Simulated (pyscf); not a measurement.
H₃Si–AsH–GeH₃ → H₃Ge–AsH₂ + silylene (SiH₂) [singlet] (1,1-elimination; singlet surface; As–Si, H–Si broken, As–H formed). PySCF, gas phase, ωB97X-D3(BJ)/def2-SVP geometries. Energies in kJ/mol from the reactant's lowest minimum found.

| level | barrier | reaction energy |
|---|---|---|
| PBE/def2-TZVP | 203.3 | +270.7 |
| r²SCAN/def2-TZVP | 223.0 | +291.1 |
| PBE0-D3(BJ)/def2-TZVP | 227.3 | +289.0 |
| M06-2X/def2-TZVP | [?] | +270.2 |
| ωB97M-D3(BJ)/def2-TZVP | [?] | [?] |
| HF/def2-TZVP | 296.8 | +244.0 |

Q: Complete the blanks.

A: 
- M06-2X/def2-TZVP, barrier: 233.3
- ωB97M-D3(BJ)/def2-TZVP, barrier: 236.9
- ωB97M-D3(BJ)/def2-TZVP, reaction energy: +261.8

On the product side the descent ends in an adduct with a H–Si contact, 52.6 kJ/mol under the separated species and 11.9 kJ/mol under the saddle at ωB97X-D3(BJ)/def2-TZVP. At every level in the table but HF the saddle geometry lies under the separated products, which points to a path from their complex (located at ωB97X-D3(BJ) alone), and parting the products costs more than the saddle. The adduct's energy was not computed at the levels in the table, so whether a barrier from the adduct back to the reactant remains there is open. What is counted as broken (H–Si) persists as a longer contact in the product adduct; parting that adduct is a step of its own. At ωB97X-D3(BJ)/def2-TZVP the barrier from the zero used here is 261.7 kJ/mol. This is the saddle that the search found; another between the same sides may lie lower. Elements up to Kr have no core potential and no relativistic terms here.
